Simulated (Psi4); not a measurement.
# BSiH5 (BH2(SiH3)): FNO-CCSD(T)/aug-cc-pVDZ (occ tolerance 0.0001, sweep point 3), part 2 of 2

Psi4 1.11. Earlier steps stand in the parts before.

## 3. The distorted shape

Input file bh5si.py:

```python
import psi4

psi4.set_memory('1600 MB')
psi4.set_num_threads(1)
psi4.set_output_file('psi4.out', False)

molecule = psi4.geometry("""
B      0.780588     1.435873     1.100538
H      1.950188     1.474243     1.121978
H      0.224268     2.464293     1.046578
Si    -0.192632    -0.260657     1.112978
H     -1.528702    -0.208397     1.727568
H      0.485578    -1.366867     1.807648
H     -0.608990    -1.154610    -1.349820
symmetry c1
""")

psi4.set_options(dict(basis='aug-cc-pVDZ', puream=True, scf_type='pk', num_frozen_docc=6, occ_tolerance=0.0001))

energy_value = psi4.energy('fno-ccsd(t)', molecule=molecule)
print(f'total energy {energy_value:.8f} hartree = {energy_value * 27.211386:.5f} eV')
```

On the command line:

```
$ python bh5si.py
```

psi4.out:

```text
Psi4 1.11 release

   => Loading Basis Set <=

    Name: AUG-CC-PVDZ
    Role: ORBITAL
    Keyword: BASIS

         ---------------------------------------------------------
                                   SCF
                              RHF Reference
                        1 Threads,   1525 MiB Core
         ---------------------------------------------------------

  ==> Geometry <==

    Molecular point group: c1
    Full point group: C1

    Geometry (in Angstrom), charge = 0, multiplicity = 1:

       Center              X                  Y                   Z               Mass
    ------------   -----------------  -----------------  -----------------  -----------------
         B            0.695843436125     1.214779906258     0.018391536149    11.009305360000
         H            1.865443436125     1.253149906258     0.039831536149     1.007825032230
         H            0.139523436125     2.243199906258    -0.035568463851     1.007825032230
         SI          -0.277376563875    -0.481750093742     0.030831536149    27.976926534650
         H           -1.613446563875    -0.429490093742     0.645421536149     1.007825032230
         H            0.400833436125    -1.587960093742     0.725501536149     1.007825032230
         H           -0.693734563875    -1.375703093742    -2.431966463851     1.007825032230

  Running in c1 symmetry.

  Rotational constants: A =      1.45781  B =      0.34822  C =      0.33361 [cm^-1]
  Rotational constants: A =  43704.01404  B =  10439.39891  C =  10001.41530 [MHz]
  Nuclear repulsion =   45.850630346604973

  Charge       = 0
  Multiplicity = 1
  Electrons    = 24
  Nalpha       = 12
  Nbeta        = 12

  ==> Algorithm <==

  SCF Algorithm Type is PK.
  DIIS enabled.
  MOM disabled.
  Fractional occupation disabled.
  Guess Type is SAD.
  Energy threshold   = 1.00e-08
  Density threshold  = 1.00e-08
  Integral threshold = 1.00e-12

  ==> Primary Basis <==

  Basis Set: AUG-CC-PVDZ
    Blend: AUG-CC-PVDZ
    Number of shells: 45
    Number of basis functions: 95
    Number of Cartesian functions: 99
    Spherical Harmonics?: true
    Max angular momentum: 2

  ==> Integral Setup <==

  Using in-core PK algorithm.
   Calculation information:
      Number of atoms:                   7
      Number of AO shells:              45
      Number of primitives:            113
      Number of atomic orbitals:        99
      Number of basis functions:        95

      Integral cutoff                 1.00e-12
      Number of threads:                 1

  Performing in-core PK
  Using 20798160 doubles for integral storage.
  We computed 535460 shell quartets total.
  Whereas there are 536130 unique shell quartets.

  ==> DiskJK: Disk-Based J/K Matrices <==

    J tasked:                  Yes
    K tasked:                  Yes
    wK tasked:                  No
    Memory [MiB]:             1144
    Schwarz Cutoff:          1E-12

  Minimum eigenvalue in the overlap matrix is 1.2064451442E-04.
  Reciprocal condition number of the overlap matrix is 1.3898782632E-05.
    Using symmetric orthogonalization.

  ==> Pre-Iterations <==

  SCF Guess: Superposition of Atomic Densities via on-the-fly atomic UHF (no occupation information).

   -------------------------
    Irrep   Nso     Nmo
   -------------------------
     A         95      95
   -------------------------
    Total      95      95
   -------------------------

  ==> Iterations <==

                        Total Energy        Delta E     RMS |[F,P]|

   @RHF iter SAD:  -315.44082795197488   -3.15441e+02   0.00000e+00
   @RHF iter   1:  -316.18019459360994   -7.39367e-01   3.23815e-03 ADIIS/DIIS
   @RHF iter   2:  -316.31061842419206   -1.30424e-01   2.06857e-03 ADIIS/DIIS
   @RHF iter   3:  -316.34785885515885   -3.72404e-02   4.79863e-04 ADIIS/DIIS
   @RHF iter   4:  -316.35249183679684   -4.63298e-03   9.73760e-05 DIIS
   @RHF iter   5:  -316.35271467032663   -2.22834e-04   2.68814e-05 DIIS
   @RHF iter   6:  -316.35273395984194   -1.92895e-05   7.68361e-06 DIIS
   @RHF iter   7:  -316.35273511923231   -1.15939e-06   1.78630e-06 DIIS
   @RHF iter   8:  -316.35273519148876   -7.22565e-08   5.39114e-07 DIIS
   @RHF iter   9:  -316.35273520084269   -9.35393e-09   2.20142e-07 DIIS
   @RHF iter  10:  -316.35273520266151   -1.81882e-09   5.87188e-08 DIIS
   @RHF iter  11:  -316.35273520276888   -1.07377e-10   9.35931e-09 DIIS
  Energy and wave function converged.

  ==> Post-Iterations <==

    Orbital Energies [Eh]
    ---------------------

    Doubly Occupied:

       1A    -68.831901     2A     -7.641001     3A     -6.176326
       4A     -4.281948     5A     -4.281484     6A     -4.281240
       7A     -0.770542     8A     -0.669070     9A     -0.539010
      10A     -0.487082    11A     -0.463781    12A     -0.334718

    Virtual:

      13A     -0.021002    14A      0.037155    15A      0.043510
      16A      0.048360    17A      0.054032    18A      0.071195
      19A      0.078853    20A      0.082599    21A      0.088794
      22A      0.098084    23A      0.111767    24A      0.120338
      25A      0.127990    26A      0.136494    27A      0.178862
      28A      0.184722    29A      0.199174    30A      0.223678
      31A      0.242007    32A      0.257218    33A      0.264134
      34A      0.280064    35A      0.287101    36A      0.328358
      37A      0.354782    38A      0.356995    39A      0.373396
      40A      0.386178    41A      0.393036    42A      0.411612
      43A      0.422450    44A      0.426454    45A      0.444324
      46A      0.463142    47A      0.465842    48A      0.479563
      49A      0.500848    50A      0.526294    51A      0.540206
      52A      0.573755    53A      0.582953    54A      0.595362
      55A      0.598885    56A      0.613967    57A      0.634924
      58A      0.660174    59A      0.704646    60A      0.706123
      61A      0.713306    62A      0.748295    63A      0.769510
      64A      0.771770    65A      0.846731    66A      0.913146
      67A      0.917842    68A      0.986941    69A      1.014100
      70A      1.085608    71A      1.096171    72A      1.124252
      73A      1.176171    74A      1.244190    75A      1.253313
      76A      1.288774    77A      1.425520    78A      1.544394
      79A      1.617883    80A      1.718658    81A      1.821407
      82A      1.897687    83A      1.899505    84A      1.949056
      85A      1.955063    86A      1.993683    87A      2.057405
      88A      2.102043    89A      2.139008    90A      2.168188
      91A      2.220497    92A      2.320276    93A      2.441934
      94A      2.643714    95A      2.661781

    Final Occupation by Irrep:
              A
    DOCC [    12 ]
    NA   [    12 ]
    NB   [    12 ]

  @RHF Final Energy:  -316.35273520276888

   => Energetics <=

    Nuclear Repulsion Energy =             45.8506303466049729
    One-Electron Energy =                -526.8905285819326991
    Two-Electron Energy =                 164.6871630325588285
    Total Energy =                       -316.3527352027688835

Computation Completed

Properties will be evaluated at   0.000000,   0.000000,   0.000000 [a0]

Properties computed using the SCF density matrix

 Multipole Moments:

 ------------------------------------------------------------------------------------
     Multipole            Electronic (a.u.)      Nuclear  (a.u.)        Total (a.u.)
 ------------------------------------------------------------------------------------

 L = 1.  Multiply by 2.5417464519 to convert [e a0] to [Debye]
 Dipole X            :          0.8733201           -0.5771895            0.2961306
 Dipole Y            :          1.6534827           -1.0722405            0.5812422
 Dipole Z            :          1.9733966           -1.0075663            0.9658303
 Magnitude           :                                                    1.1654887

 ------------------------------------------------------------------------------------

	total time  =          2 seconds =       0.03 minutes
 MINTS: Wrapper to libmints.

   Calculation information:
      Number of threads:                 1
      Number of atoms:                   7
      Number of AO shells:              45
      Number of SO shells:              45
      Number of primitives:            113
      Number of atomic orbitals:        99
      Number of basis functions:        95

      Number of irreps:                  1
      Integral cutoff                 1.00e-12
      Number of functions per irrep: [  95 ]

 OEINTS: Overlap, kinetic, potential, dipole, and quadrupole integrals
         stored in file 35.

      Computing two-electron integrals...done
      Computed 10246484 non-zero two-electron integrals.
        Stored in file 33.

        *******************************************************
        *                                                     *
        *               Frozen Natural Orbitals               *
        *                                                     *
        *******************************************************

        ==> Transform (OV|OV) integrals <==

	Presorting SO-basis two-electron integrals.
	Sorting File: SO Ints (nn|nn) nbuckets = 1
	Constructing frozen core operators
	Starting first half-transformation.
	Sorting half-transformed integrals.
	First half integral transformation complete.
	Starting second half-transformation.
	Two-electron integral transformation complete.

        ==> Build MP2 amplitudes, OPDM, and NOs <==

        OS MP2 correlation energy:            -0.180349532224
        SS MP2 correlation energy:            -0.026534271620
        MP2 correlation energy:               -0.206883803844
      * MP2 total energy:                   -316.559619006613

        Cutoff for significant NO occupancy: 1.000e-04

        No. virtuals per irrep (original):  [  83 ]
        No. virtuals per irrep (truncated): [  53 ]

        Retaining 53 of 83 virtual orbitals.

	total time  =          1 seconds =       0.02 minutes

        ==> Transform all two-electron integrals <==

	Presorting SO-basis two-electron integrals.
	Sorting File: SO Ints (nn|nn) nbuckets = 1
	Constructing frozen core operators
	Starting first half-transformation.
	Sorting half-transformed integrals.
	First half integral transformation complete.
	Starting second half-transformation.
	Two-electron integral transformation complete.

	total time  =          2 seconds =       0.03 minutes

        **********************************************************
        *                                                        *
        *                   CCSD Integral Sort                   *
        *                                                        *
        **********************************************************

        CC integral sort will use                     93.74 mb

        Number of (ab|cd) temporary files:                2
        Number of (ab|ci) temporary files:                3
        Starting temporary file number:                 270

        Initial sort........done.

        Sort (IJ|KL)........done.
        Sort (IJ|KA) 1/2....done.
        Sort (IJ|KA) 2/2....done.
        Sort (IA|JB)........done.
        Sort (IJ|AB)........done.
        Sort (IA|BC) 1/3....done.
        Sort (IA|BC) 2/3....done.
        Sort (IA|BC) 3/3....done.
        Sort (AB|CD) 1/2....done.
        Sort (AB|CD) 2/2....done.

	total time  =          0 seconds =       0.00 minutes

        *****************************************************
        *                                                   *
        *                       CCSD                        *
        *                                                   *
        *****************************************************

  ==> Input parameters <==

        Freeze core orbitals?                 yes
        Use frozen natural orbitals?          yes
        r_convergence:                  1.000e-07
        e_convergence:                  1.000e-06
        Number of DIIS vectors:                 8
        Number of frozen core orbitals:         6
        Number of active occupied orbitals:     6
        Number of active virtual orbitals:     53
        Number of frozen virtual orbitals:     30

  ==> Memory <==

        available memory =                           1525.88 mb
        minimum memory requirements for CCSD =          2.37 mb
        (T) algorithm:                                  1.64 mb (low-memory)
        memory requirements for CCSD(T) =               1.64 mb

  ==> Define tiling <==

        v(ab,cd) diagrams will be evaluated in   1 blocks.
        v(ab,ci) diagrams will be evaluated in   1 blocks over ov2.
        v(ab,ci) diagrams will be evaluated in   1 blocks over ov.

  Allocate cpu memory (    17.99 mb).....done.
  Initialize cpu memory..................done.

  ==> MP4(SDQ) <==

        1st-order doubles amplitudes...............done.
        MP2 energy.................................done.
        MP3 energy.................................done.
        2nd-order singles and doubles amplitudes...done.
        MP4(SD)....................................done.
        MP4(Q).....................................done.

  Begin singles and doubles coupled cluster iterations

   Iter  DIIS          Energy       d(Energy)          |d(T)|     time
      0   0 1   -0.2556216857   -0.2556216857    0.0444999190        0
      1   1 1   -0.2594457734   -0.0038240878    0.0285232763        1
      2   2 1   -0.2643707520   -0.0049249785    0.0183151253        0
      3   3 1   -0.2643440837    0.0000266683    0.0043226892        0
      4   4 1   -0.2640012485    0.0003428352    0.0022329127        0
      5   5 1   -0.2641109387   -0.0001096902    0.0008609725        0
      6   6 1   -0.2641157385   -0.0000047997    0.0003395144        0
      7   7 1   -0.2641030886    0.0000126499    0.0001324255        0
      8   8 1   -0.2641033028   -0.0000002142    0.0000458026        0
      9   8 2   -0.2641040500   -0.0000007472    0.0000209037        0
     10   8 3   -0.2641049792   -0.0000009291    0.0000111393        0
     11   8 4   -0.2641046430    0.0000003362    0.0000044366        1
     12   8 5   -0.2641045112    0.0000001318    0.0000012498        0
     13   8 6   -0.2641044682    0.0000000430    0.0000005025        0
     14   8 7   -0.2641044800   -0.0000000117    0.0000002513        0
     15   8 8   -0.2641044893   -0.0000000093    0.0000001039        0
     16   8 1   -0.2641044925   -0.0000000032    0.0000000514        0

  CCSD iterations converged!

        T1 diagnostic:                         0.031581179591
        D1 diagnostic:                         0.105001703180

        OS MP2 FNO correction:                -0.001841638745
        SS MP2 FNO correction:                -0.000225391633
        MP2 FNO correction:                   -0.002067030378

        OS MP2 correlation energy:            -0.180349532224
        SS MP2 correlation energy:            -0.026534271620
        MP2 correlation energy:               -0.206883803844
      * MP2 total energy:                   -316.559619006613

        OS MP2.5 correlation energy:          -0.200797502607
        SS MP2.5 correlation energy:          -0.027799192128
        MP2.5 correlation energy:             -0.228596694735
      * MP2.5 total energy:                 -316.581331897504

        OS MP3 correlation energy:            -0.221245472991
        SS MP3 correlation energy:            -0.029064112636
        MP3 correlation energy:               -0.250309585626
      * MP3 total energy:                   -316.603044788395

        OS MP4(SDQ) correlation energy:       -0.232067938948
        SS MP4(SDQ) correlation energy:       -0.025065932578
        MP4(SDQ) correlation energy:          -0.261092547717
      * MP4(SDQ) total energy:              -316.613827750486

        OS CCSD correlation energy:           -0.237242937451
        SS CCSD correlation energy:           -0.028928585425
        CCSD correlation energy:              -0.266171522877
      * CCSD total energy:                  -316.618906725645

  Total time for CCSD iterations:        0.51 s (user)
                                         0.21 s (system)
                                            2 s (total)

  Time per iteration:                    0.03 s (user)
                                         0.01 s (system)
                                         0.12 s (total)

	total time  =          2 seconds =       0.03 minutes

        ==> Resort (ov|vv) integrals for low-memory (T) computation <==

        *******************************************************
        *                                                     *
        *                      CCSD(T)                        *
        *                                                     *
        *******************************************************

        Using low-memory algorithm.

        num_threads:                      1
        available memory:        1525.88 mb
        memory requirements:        1.64 mb

        Number of abc combinations: 26235

        Computing (T) correction...

        % complete  total time
              10.0         0 s
              20.0         0 s
              30.0         0 s
              40.0         0 s
              50.0         0 s
              60.0         1 s
              70.0         1 s
              80.0         1 s
              90.0         1 s

        (T) energy                            -0.009624894033

        CCSD(T) correlation energy            -0.275796416909
      * CCSD(T) total energy                -316.628531619678

	total time  =          1 seconds =       0.02 minutes
```

On the terminal:

```text
total energy -316.62853162 hartree = -8615.90119 eV
```

Wall time 9.9 s (1 thread of AMD EPYC 9R45 (Zen 5), shared host); peak memory 0.65 GiB.

## 4. Outcome

What follows sums up all 2 parts.

At FNO-CCSD(T)/aug-cc-pVDZ (occ tolerance 0.0001, sweep point 3), 6 core orbitals frozen:

| quantity | value |
| --- | --- |
| first shape: total energy | -316.72619 Eh |
| first shape: HOMO energy (Hartree–Fock orbitals) | -11.75 eV |
| first shape: LUMO energy (Hartree–Fock orbitals) | 1.71 eV |
| first shape: HOMO–LUMO gap (Hartree–Fock orbitals) | 13.46 eV |
| first shape: correlation energy (6 core orbitals frozen) | -249.0 mEh |
| first shape: (T) correction | -5.41 mEh |
| first shape: T1 diagnostic | 0.012 |
| distorted shape: total energy | -316.62853 Eh |
| distorted shape: HOMO energy (Hartree–Fock orbitals) | -9.11 eV |
| distorted shape: LUMO energy (Hartree–Fock orbitals) | -0.19 eV |
| distorted shape: HOMO–LUMO gap (Hartree–Fock orbitals) | 8.92 eV |
| distorted shape: correlation energy (6 core orbitals frozen) | -275.8 mEh |
| distorted shape: (T) correction | -9.62 mEh |
| distorted shape: T1 diagnostic | 0.032 |
| energy change with the Si4–H7 bond stretched from 1.474 to 2.653 Å | 2.657 eV |

One bond (distorted shape) is far stretched, which a spin-restricted single reference describes badly; perturbation theory on it can break down and give far too much correlation. With the Si4–H7 bond stretched from 1.474 to 2.653 Å the energy rises by 2.66 eV (61 kcal/mol). The first shape isn't relaxed at this level, so the change isn't measured from a minimum. A restricted reference can't describe the breaking bond well at this length. The triples (first shape) make up 2.2 % of the correlation energy. The T1 diagnostic (distorted shape) of 0.032 is above the customary mark for such species, so a single reference may not serve. The triples (distorted shape) make up 3.5 % of the correlation energy.
